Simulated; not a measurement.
The input, for the program:

```yaml
crystal:
  periodic: [false, false, false]
  atoms:
    - {symbol: B, position_ang: [0.000000, 0.000000, 0.973273]}
    - {symbol: H, position_ang: [0.000000, 0.000000, -3.125727]}
    - {symbol: H, position_ang: [0.000000, 0.000000, 2.152454]}
basis:
  gaussian: {orbitals: cc-pVQZ}
total_charge: 1
hamiltonian: {xc: {name: PBE0}}
```

```sh
$ dft run in.yaml --threads 2 --pin off --events-out ev --progress --plain --max-ram 24576MiB --backend cuda --devices 0, --max-vram 18GiB
```

Task: Roughly how long does this take on 2 threads of AMD EPYC 7R13 with a shared H100 80 GB, shared host, and how much host memory?

Result: 9 s wall and 0.76 GiB.

```
297 factors; their error is unknown
mean field evaluation 1: about -686.0916 eV, gradient 1.8e1 eV
mean field evaluation 2: about -671.8699 eV, gradient 3.0e1 eV
mean field evaluation 4: about -673.3442 eV, gradient 2.7e1 eV
mean field evaluation 8: about -687.2200 eV, gradient 8.2e0 eV
mean field -689.82718360 eV, -25.3506814155 hartree, gradient 3.1e-5 eV, S^2 0.000000; 0 other end points of the search recorded, 0 dependent functions left out
reference -689.82721499 eV, -25.3506825692 hartree; 3, 3 occupied and 112, 112 virtual orbitals, 297 factors
Total energy: -689.82721499 eV, -25.3506825692 hartree
```
